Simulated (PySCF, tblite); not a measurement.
# C2H5O2+, a complex of two parts: NMR shifts, interaction energy, infrared bands, spin-spin couplings and electronic excitations, part 2 of 3

tblite 0.8.0 and PySCF 2.14.0. Atoms count from 0, parts from 1.

### 5 Counterpoise and decomposition: wB97M-D3(BJ)/def2-TZVPD

The job: settings as JSON, then the geometry in Å.

```
{"job": {"kind": "inter", "xc": "wB97M-D3(BJ)", "basis": "def2-TZVPD", "pairs": false}, "charge": 1, "multiplicity": 1, "parts": [{"atoms": "0-6", "charge": 1, "multiplicity": 1}, {"atoms": "7-8", "charge": 0, "multiplicity": 1}]}
C     -0.609040    -0.137332    -0.283032
O      0.766981    -0.012530     0.221179
H     -0.975898    -1.108304     0.060506
H     -0.605009    -0.057224    -1.375011
H     -1.169216     0.675010     0.187687
H      1.371394    -0.719751    -0.057490
H      1.193657     0.917094     0.149429
C      1.868028     2.506054     0.128386
O      2.310214     3.533321     0.132568
```

Level: wB97M-D3(BJ)/def2-TZVPD interaction energy, counterpoise and uncorrected, gas phase.

The log of the run:

```text
part 1, own basis, geometry of the cluster
coarse grid: 22720 points
cycle   1  E = -116.0530897417  dE =  4.007e-01  |g| = 3.238e-01  |ddm| = 1.566e+00
cycle   2  E = -116.0769963671  dE = -2.391e-02  |g| = 1.658e-01  |ddm| = 4.653e-01
cycle   3  E = -116.0814723402  dE = -4.476e-03  |g| = 4.970e-02  |ddm| = 1.152e-01
cycle   4  E = -116.0818952452  dE = -4.229e-04  |g| = 1.738e-02  |ddm| = 3.961e-02
cycle   5  E = -116.0819431692  dE = -4.792e-05  |g| = 3.370e-03  |ddm| = 8.933e-03
cycle   6  E = -116.0819458075  dE = -2.638e-06  |g| = 6.366e-04  |ddm| = 3.428e-03
final grid: 49280 points
cycle   7  E = -116.0819274978  dE = -8.088e-08  |g| = 5.180e-04  |ddm| = 3.084e-03
cycle   8  E = -116.0819275045  dE = -6.770e-09  |g| = 5.178e-04  |ddm| = 6.460e-04
cycle   9  E = -116.0819275455  dE = -4.093e-08  |g| = 2.990e-05  |ddm| = 2.299e-04
cycle  10  E = -116.0819275458  dE = -2.896e-10  |g| = 1.385e-05  |ddm| = 4.778e-05
converged SCF energy = -116.0819275458

part 2, own basis, geometry of the cluster
coarse grid: 10360 points
cycle   1  E = -113.3351095038  dE =  1.561e-01  |g| = 5.712e-01  |ddm| = 1.144e+00
cycle   2  E = -113.2610975482  dE =  7.401e-02  |g| = 9.048e-01  |ddm| = 6.427e-01
cycle   3  E = -113.3979820426  dE = -1.369e-01  |g| = 2.344e-02  |ddm| = 3.516e-01
cycle   4  E = -113.3980908277  dE = -1.088e-04  |g| = 6.631e-03  |ddm| = 2.299e-02
cycle   5  E = -113.3981021324  dE = -1.130e-05  |g| = 1.360e-03  |ddm| = 6.779e-03
cycle   6  E = -113.3981028291  dE = -6.967e-07  |g| = 2.612e-04  |ddm| = 2.418e-03
final grid: 22416 points
cycle   7  E = -113.3980848201  dE = -3.447e-08  |g| = 1.023e-04  |ddm| = 5.859e-04
cycle   8  E = -113.3980848228  dE = -2.683e-09  |g| = 6.548e-05  |ddm| = 1.774e-04
cycle   9  E = -113.3980848236  dE = -7.487e-10  |g| = 4.118e-05  |ddm| = 4.606e-05
cycle  10  E = -113.3980848238  dE = -2.883e-10  |g| = 6.171e-06  |ddm| = 2.544e-05
converged SCF energy = -113.3980848238

part 1, own basis, relaxed alone
coarse grid: 22720 points
cycle   1  E = -116.0549374821  dE =  4.127e-01  |g| = 3.314e-01  |ddm| = 1.563e+00
cycle   2  E = -116.0789967329  dE = -2.406e-02  |g| = 1.761e-01  |ddm| = 4.695e-01
cycle   3  E = -116.0840690315  dE = -5.072e-03  |g| = 5.127e-02  |ddm| = 1.188e-01
cycle   4  E = -116.0845122862  dE = -4.433e-04  |g| = 1.737e-02  |ddm| = 4.098e-02
cycle   5  E = -116.0845605859  dE = -4.830e-05  |g| = 3.321e-03  |ddm| = 8.968e-03
cycle   6  E = -116.0845631462  dE = -2.560e-06  |g| = 6.157e-04  |ddm| = 3.377e-03
final grid: 49280 points
cycle   7  E = -116.0845514304  dE = -7.583e-08  |g| = 5.095e-04  |ddm| = 2.269e-03
cycle   8  E = -116.0845514373  dE = -6.962e-09  |g| = 5.030e-04  |ddm| = 5.764e-04
cycle   9  E = -116.0845514757  dE = -3.836e-08  |g| = 2.904e-05  |ddm| = 2.222e-04
cycle  10  E = -116.0845514760  dE = -2.536e-10  |g| = 1.274e-05  |ddm| = 3.981e-05
converged SCF energy = -116.0845514760

part 2, own basis, relaxed alone
coarse grid: 10360 points
cycle   1  E = -113.3321783375  dE =  1.347e-01  |g| = 5.813e-01  |ddm| = 1.137e+00
cycle   2  E = -113.2495480533  dE =  8.263e-02  |g| = 9.394e-01  |ddm| = 6.580e-01
cycle   3  E = -113.3980030900  dE = -1.485e-01  |g| = 2.487e-02  |ddm| = 3.636e-01
cycle   4  E = -113.3981207172  dE = -1.176e-04  |g| = 7.117e-03  |ddm| = 2.356e-02
cycle   5  E = -113.3981333785  dE = -1.266e-05  |g| = 1.438e-03  |ddm| = 7.035e-03
cycle   6  E = -113.3981341434  dE = -7.648e-07  |g| = 2.689e-04  |ddm| = 2.490e-03
final grid: 22416 points
cycle   7  E = -113.3981219944  dE = -3.675e-08  |g| = 1.089e-04  |ddm| = 5.795e-04
cycle   8  E = -113.3981219971  dE = -2.722e-09  |g| = 7.988e-05  |ddm| = 1.851e-04
cycle   9  E = -113.3981219982  dE = -1.119e-09  |g| = 4.384e-05  |ddm| = 5.075e-05
cycle  10  E = -113.3981219986  dE = -3.310e-10  |g| = 6.877e-06  |ddm| = 2.824e-05
converged SCF energy = -113.3981219986

cluster
final grid: 71696 points
cycle   1  E = -229.4947165599  dE = -2.515e-02  |g| = 1.490e-01  |ddm| = 5.986e-01
cycle   2  E = -229.4922391195  dE =  2.477e-03  |g| = 2.170e-01  |ddm| = 2.037e-01
cycle   3  E = -229.4999526077  dE = -7.713e-03  |g| = 1.085e-02  |ddm| = 8.459e-02
cycle   4  E = -229.5000393328  dE = -8.673e-05  |g| = 3.146e-03  |ddm| = 4.164e-02
cycle   5  E = -229.5000420114  dE = -2.679e-06  |g| = 1.321e-03  |ddm| = 7.036e-03
cycle   6  E = -229.5000423238  dE = -3.124e-07  |g| = 3.670e-04  |ddm| = 1.358e-03
cycle   7  E = -229.5000423553  dE = -3.144e-08  |g| = 5.664e-05  |ddm| = 5.389e-04
cycle   8  E = -229.5000423564  dE = -1.162e-09  |g| = 1.168e-05  |ddm| = 1.174e-04
cycle   9  E = -229.5000423565  dE = -5.633e-11  |g| = 3.826e-06  |ddm| = 2.752e-05
converged SCF energy = -229.5000423565

part 1 in the basis of the cluster
final grid: 71696 points
cycle   1  E = -116.0819783559  dE = -5.847e-05  |g| = 1.119e-03  |ddm| = 3.549e-01
cycle   2  E = -116.0819787810  dE = -4.250e-07  |g| = 1.289e-04  |ddm| = 4.349e-02
cycle   3  E = -116.0819787880  dE = -7.015e-09  |g| = 3.075e-05  |ddm| = 6.265e-03
cycle   4  E = -116.0819787881  dE = -1.345e-10  |g| = 1.653e-05  |ddm| = 2.046e-04
converged SCF energy = -116.0819787881

part 2 in the basis of the cluster
final grid: 71696 points
cycle   1  E = -113.3981657598  dE = -8.006e-05  |g| = 1.237e-03  |ddm| = 3.475e-01
cycle   2  E = -113.3981662842  dE = -5.245e-07  |g| = 1.521e-04  |ddm| = 3.637e-02
cycle   3  E = -113.3981662993  dE = -1.510e-08  |g| = 3.903e-05  |ddm| = 5.397e-03
cycle   4  E = -113.3981662996  dE = -2.424e-10  |g| = 4.204e-05  |ddm| = 3.075e-04
cycle   5  E = -113.3981662999  dE = -3.145e-10  |g| = 3.669e-06  |ddm| = 9.511e-05
converged SCF energy = -113.3981662999

Interaction energy (kcal/mol)
  counterpoise      -13.586
  uncorrected       -13.673
  dispersion part    -1.100
  deformation         1.672
  binding           -11.914

Decomposition of the uncorrected value (kcal/mol)
  electrostatic     -12.428
  Pauli              18.975
  orbital           -19.121
  dispersion         -1.100

Charge of each part in the cluster: 0.926 0.074
```

It took 41 s on 1 thread of Arm Neoverse V1, shared host; peak memory 0.63 GiB.

Contacts at this geometry (a selection, picked against the atoms' radii; other short pairs can be missing):

| atoms | distance (Å) | kind (by distance and angle) | angle (°) |
| --- | --- | --- | --- |
| H6···C7 | 1.73 | inside the van der Waals sum | – |

The decomposition goes in steps from the parts' own densities: electrostatics between them unchanged, then the rise on making their orbitals orthogonal (called Pauli here; it holds the exchange-correlation between the parts too, so it can be small or negative at long range), then orbital relaxation, then the dispersion term. Charges of the parts share the cluster's density out in proportion to the parts' own densities.

The SCF energies in the log hold no dispersion term; the tabulated energies do.

The parts:

| part | SMILES | deformation (kcal/mol) | HOMO alone (eV) | charge in the cluster (e) |
| --- | --- | --- | --- | --- |
| 1 | C[OH2+] | 1.65 | -19.73 | 0.926 |
| 2 | [C-]#[O+] | 0.02 | -13.37 | 0.074 |

### 6 Counterpoise and decomposition: PBE0-D3(BJ)/def2-TZVPD

The job: settings as JSON, then the geometry in Å.

```
{"job": {"kind": "inter", "xc": "PBE0", "basis": "def2-TZVPD", "disp": "d3bj"}, "charge": 1, "multiplicity": 1, "parts": [{"atoms": "0-6", "charge": 1, "multiplicity": 1}, {"atoms": "7-8", "charge": 0, "multiplicity": 1}]}
C     -0.609040    -0.137332    -0.283032
O      0.766981    -0.012530     0.221179
H     -0.975898    -1.108304     0.060506
H     -0.605009    -0.057224    -1.375011
H     -1.169216     0.675010     0.187687
H      1.371394    -0.719751    -0.057490
H      1.193657     0.917094     0.149429
C      1.868028     2.506054     0.128386
O      2.310214     3.533321     0.132568
```

Method: PBE0-D3(BJ)/def2-TZVPD interaction energy, counterpoise and uncorrected, gas phase.

The log of the run:

```text
part 1, own basis, geometry of the cluster
coarse grid: 5272 points
cycle   1  E = -115.9204150898  dE =  3.534e-01  |g| = 2.999e-01  |ddm| = 1.577e+00
cycle   2  E = -115.9283727297  dE = -7.958e-03  |g| = 2.554e-01  |ddm| = 5.019e-01
cycle   3  E = -115.9375208687  dE = -9.148e-03  |g| = 7.528e-02  |ddm| = 1.516e-01
cycle   4  E = -115.9385090617  dE = -9.882e-04  |g| = 7.260e-03  |ddm| = 3.791e-02
cycle   5  E = -115.9385193702  dE = -1.031e-05  |g| = 7.593e-04  |ddm| = 9.459e-03
cycle   6  E = -115.9385195068  dE = -1.366e-07  |g| = 1.287e-04  |ddm| = 1.154e-03
final grid: 49280 points
cycle   7  E = -115.9341962202  dE = -3.864e-05  |g| = 6.438e-03  |ddm| = 5.169e-02
cycle   8  E = -115.9341930981  dE =  3.122e-06  |g| = 7.734e-03  |ddm| = 6.821e-03
cycle   9  E = -115.9342041399  dE = -1.104e-05  |g| = 7.949e-04  |ddm| = 3.596e-03
cycle  10  E = -115.9342042453  dE = -1.053e-07  |g| = 1.820e-04  |ddm| = 4.946e-04
cycle  11  E = -115.9342042519  dE = -6.668e-09  |g| = 2.126e-05  |ddm| = 1.122e-04
cycle  12  E = -115.9342042520  dE = -7.972e-11  |g| = 2.168e-06  |ddm| = 1.773e-05
converged SCF energy = -115.9342042520

part 2, own basis, geometry of the cluster
coarse grid: 2176 points
cycle   1  E = -113.1796121483  dE =  2.157e-01  |g| = 5.385e-01  |ddm| = 1.164e+00
cycle   2  E = -112.9506757455  dE =  2.289e-01  |g| = 1.248e+00  |ddm| = 7.205e-01
cycle   3  E = -113.2309297158  dE = -2.803e-01  |g| = 2.559e-02  |ddm| = 4.966e-01
cycle   4  E = -113.2310796533  dE = -1.499e-04  |g| = 9.339e-03  |ddm| = 2.830e-02
cycle   5  E = -113.2310992398  dE = -1.959e-05  |g| = 1.487e-03  |ddm| = 6.601e-03
cycle   6  E = -113.2310996107  dE = -3.709e-07  |g| = 1.665e-04  |ddm| = 6.311e-04
final grid: 22416 points
cycle   7  E = -113.2311902689  dE =  3.280e-06  |g| = 1.039e-02  |ddm| = 1.798e-02
cycle   8  E = -113.2311223927  dE =  6.788e-05  |g| = 2.219e-02  |ddm| = 1.249e-02
cycle   9  E = -113.2312085837  dE = -8.619e-05  |g| = 2.425e-04  |ddm| = 8.827e-03
cycle  10  E = -113.2312085949  dE = -1.118e-08  |g| = 1.819e-05  |ddm| = 1.269e-04
cycle  11  E = -113.2312085950  dE = -5.085e-11  |g| = 5.334e-06  |ddm| = 1.302e-05
converged SCF energy = -113.2312085950

part 1, own basis, relaxed alone
coarse grid: 5272 points
cycle   1  E = -115.9228182906  dE =  3.622e-01  |g| = 3.059e-01  |ddm| = 1.577e+00
cycle   2  E = -115.9299187037  dE = -7.100e-03  |g| = 2.663e-01  |ddm| = 5.061e-01
cycle   3  E = -115.9399563419  dE = -1.004e-02  |g| = 7.372e-02  |ddm| = 1.552e-01
cycle   4  E = -115.9409109391  dE = -9.546e-04  |g| = 7.105e-03  |ddm| = 3.727e-02
cycle   5  E = -115.9409207185  dE = -9.779e-06  |g| = 8.256e-04  |ddm| = 9.370e-03
final grid: 49280 points
cycle   6  E = -115.9366975060  dE = -3.356e-05  |g| = 6.806e-03  |ddm| = 5.075e-02
cycle   7  E = -115.9366939948  dE =  3.511e-06  |g| = 8.207e-03  |ddm| = 7.366e-03
cycle   8  E = -115.9367067361  dE = -1.274e-05  |g| = 8.289e-04  |ddm| = 3.855e-03
cycle   9  E = -115.9367068517  dE = -1.156e-07  |g| = 1.637e-04  |ddm| = 4.938e-04
cycle  10  E = -115.9367068570  dE = -5.247e-09  |g| = 2.076e-05  |ddm| = 1.055e-04
cycle  11  E = -115.9367068570  dE = -7.918e-11  |g| = 2.169e-06  |ddm| = 1.766e-05
converged SCF energy = -115.9367068570

part 2, own basis, relaxed alone
coarse grid: 2176 points
cycle   1  E = -113.1773601155  dE =  1.969e-01  |g| = 5.471e-01  |ddm| = 1.156e+00
cycle   2  E = -112.9235147690  dE =  2.538e-01  |g| = 1.303e+00  |ddm| = 7.442e-01
cycle   3  E = -113.2310540717  dE = -3.075e-01  |g| = 2.380e-02  |ddm| = 5.160e-01
cycle   4  E = -113.2311820994  dE = -1.280e-04  |g| = 9.081e-03  |ddm| = 2.765e-02
cycle   5  E = -113.2312006391  dE = -1.854e-05  |g| = 1.496e-03  |ddm| = 6.406e-03
cycle   6  E = -113.2312010136  dE = -3.746e-07  |g| = 1.846e-04  |ddm| = 6.527e-04
final grid: 22416 points
cycle   7  E = -113.2311882747  dE =  3.491e-06  |g| = 1.040e-02  |ddm| = 1.943e-02
cycle   8  E = -113.2311165841  dE =  7.169e-05  |g| = 2.263e-02  |ddm| = 1.265e-02
cycle   9  E = -113.2312067630  dE = -9.018e-05  |g| = 2.397e-04  |ddm| = 8.985e-03
cycle  10  E = -113.2312067738  dE = -1.082e-08  |g| = 1.349e-05  |ddm| = 1.183e-04
cycle  11  E = -113.2312067739  dE = -2.393e-11  |g| = 5.063e-06  |ddm| = 1.065e-05
converged SCF energy = -113.2312067739

cluster
final grid: 71696 points
cycle   1  E = -229.1792712563  dE = -2.188e-02  |g| = 2.261e-01  |ddm| = 6.889e-01
cycle   2  E = -229.1445933565  dE =  3.468e-02  |g| = 5.028e-01  |ddm| = 3.254e-01
cycle   3  E = -229.1893566020  dE = -4.476e-02  |g| = 1.619e-02  |ddm| = 1.928e-01
cycle   4  E = -229.1894174996  dE = -6.090e-05  |g| = 2.667e-03  |ddm| = 1.596e-02
cycle   5  E = -229.1894186539  dE = -1.154e-06  |g| = 1.584e-03  |ddm| = 3.517e-03
cycle   6  E = -229.1894190545  dE = -4.006e-07  |g| = 4.779e-04  |ddm| = 1.088e-03
cycle   7  E = -229.1894190926  dE = -3.805e-08  |g| = 6.693e-05  |ddm| = 3.197e-04
cycle   8  E = -229.1894190935  dE = -8.914e-10  |g| = 2.048e-05  |ddm| = 5.577e-05
converged SCF energy = -229.1894190935

part 1 in the basis of the cluster
final grid: 71696 points
cycle   1  E = -115.9342611002  dE = -6.336e-05  |g| = 4.126e-04  |ddm| = 3.456e-01
cycle   2  E = -115.9342611476  dE = -4.741e-08  |g| = 4.707e-05  |ddm| = 1.229e-02
cycle   3  E = -115.9342611477  dE = -3.564e-11  |g| = 4.965e-05  |ddm| = 5.465e-04
cycle   4  E = -115.9342611481  dE = -4.440e-10  |g| = 8.447e-06  |ddm| = 2.878e-05
converged SCF energy = -115.9342611481

part 2 in the basis of the cluster
final grid: 71696 points
cycle   1  E = -113.2313068025  dE = -9.626e-05  |g| = 4.662e-04  |ddm| = 3.689e-01
cycle   2  E = -113.2313068352  dE = -3.268e-08  |g| = 7.715e-05  |ddm| = 6.593e-03
cycle   3  E = -113.2313068333  dE =  1.941e-09  |g| = 1.306e-04  |ddm| = 2.626e-04
cycle   4  E = -113.2313068364  dE = -3.072e-09  |g| = 1.558e-05  |ddm| = 5.945e-05
cycle   5  E = -113.2313068364  dE = -3.971e-11  |g| = 1.883e-06  |ddm| = 1.222e-05
converged SCF energy = -113.2313068364

Interaction energy (kcal/mol)
  counterpoise      -15.737
  uncorrected       -15.838
  dispersion part    -0.771
  deformation         1.570
  binding           -14.168

Decomposition of the uncorrected value (kcal/mol)
  electrostatic     -13.017
  Pauli              18.048
  orbital           -20.097
  dispersion         -0.771

Charge of each part in the cluster: 0.921 0.079
```

Wall time 22 s (1 thread of Arm Neoverse V1, shared host); peak memory 0.63 GiB.

Counterpoise interaction energy: -15.74 kcal/mol.

### 7 Harmonic vibrations: PBE0-D3(BJ)/def2-SVPD

The job: settings as JSON, then the geometry in Å.

```
{"job": {"kind": "irdft", "xc": "PBE0", "basis": "def2-SVPD", "disp": "d3bj", "grid": 2}, "charge": 1, "multiplicity": 1, "parts": [{"atoms": "0-6", "charge": 1, "multiplicity": 1}, {"atoms": "7-8", "charge": 0, "multiplicity": 1}]}
C     -0.609040    -0.137332    -0.283032
O      0.766981    -0.012530     0.221179
H     -0.975898    -1.108304     0.060506
H     -0.605009    -0.057224    -1.375011
H     -1.169216     0.675010     0.187687
H      1.371394    -0.719751    -0.057490
H      1.193657     0.917094     0.149429
C      1.868028     2.506054     0.128386
O      2.310214     3.533321     0.132568
```

With the program's defaults for keys left out, this is: PBE0-D3(BJ)/def2-SVPD harmonic vibrations by differences of gradients, gas phase.

The log of the run:

```text
coarse grid: 7448 points
cycle   1  E = -228.8089235559  dE =  6.050e-01  |g| = 6.352e-01  |ddm| = 3.239e+00
cycle   2  E = -228.4563064285  dE =  3.526e-01  |g| = 1.517e+00  |ddm| = 1.324e+00
cycle   3  E = -228.8938394933  dE = -4.375e-01  |g| = 1.040e-01  |ddm| = 9.285e-01
cycle   4  E = -228.8951520506  dE = -1.313e-03  |g| = 5.625e-02  |ddm| = 1.124e-01
cycle   5  E = -228.8957109759  dE = -5.589e-04  |g| = 8.219e-03  |ddm| = 4.178e-02
cycle   6  E = -228.8957245305  dE = -1.355e-05  |g| = 7.051e-04  |ddm| = 8.408e-03
cycle   7  E = -228.8957246453  dE = -1.148e-07  |g| = 1.987e-04  |ddm| = 1.321e-03
final grid: 71696 points
cycle   8  E = -228.9392559177  dE = -8.906e-06  |g| = 1.267e-02  |ddm| = 5.757e-02
cycle   9  E = -228.9391591942  dE =  9.672e-05  |g| = 2.614e-02  |ddm| = 2.424e-02
cycle  10  E = -228.9392852296  dE = -1.260e-04  |g| = 2.598e-03  |ddm| = 1.619e-02
cycle  11  E = -228.9392866027  dE = -1.373e-06  |g| = 2.918e-04  |ddm| = 2.040e-03
cycle  12  E = -228.9392866164  dE = -1.378e-08  |g| = 1.040e-04  |ddm| = 3.089e-04
cycle  13  E = -228.9392866186  dE = -2.197e-09  |g| = 1.503e-05  |ddm| = 8.565e-05
cycle  14  E = -228.9392866187  dE = -4.434e-11  |g| = 2.148e-06  |ddm| = 1.860e-05
converged SCF energy = -228.9392866187

mode    cm-1     km/mol
  1      93.2      1.52
  2     106.7      0.30
  3     187.3      2.25
  4     217.7     14.99
  5     265.9     48.42
  6     457.5    119.88
  7     900.5    140.41
  8     941.1     32.56
  9    1058.0     11.02
 10    1174.4      2.30
 11    1310.1      5.10
 12    1448.0      6.48
 13    1461.7     18.23
 14    1470.9     12.29
 15    1675.9     38.44
 16    2362.3     39.88
 17    2751.3   2385.98
 18    3100.5      1.43
 19    3233.0      2.53
 20    3242.4      3.44
 21    3778.2    260.91
```

It took 6.3 min on 1 thread of Arm Neoverse V1, shared host; peak memory 0.6 GiB.

The strongest bands and the atoms that carry them:

| cm⁻¹ | km/mol | atoms |
| --- | --- | --- |
| 266 | 48.4 | O1 46 %, C7 23 %, O8 19 % |
| 458 | 119.9 | H5 75 % |
| 900 | 140.4 | H6 56 %, H5 21 %, O1 11 % |
| 2362 | 39.9 | C7 58 %, O8 42 % |
| 2751 | 2386.0 | H6 92 % |
| 3778 | 260.9 | H5 94 % |

Strongest bands of the parts alone (cm⁻¹, km/mol): part 1: 640 (305), 3692 (216), 3776 (360); part 2: 2264 (86).

On forming the cluster at 298.15 K and 1 atm (harmonic, kcal/mol): zero-point energy +1.05, all enthalpy terms beyond the electronic energy +0.66, −TΔS +8.59.

[end of part 2 of 3]
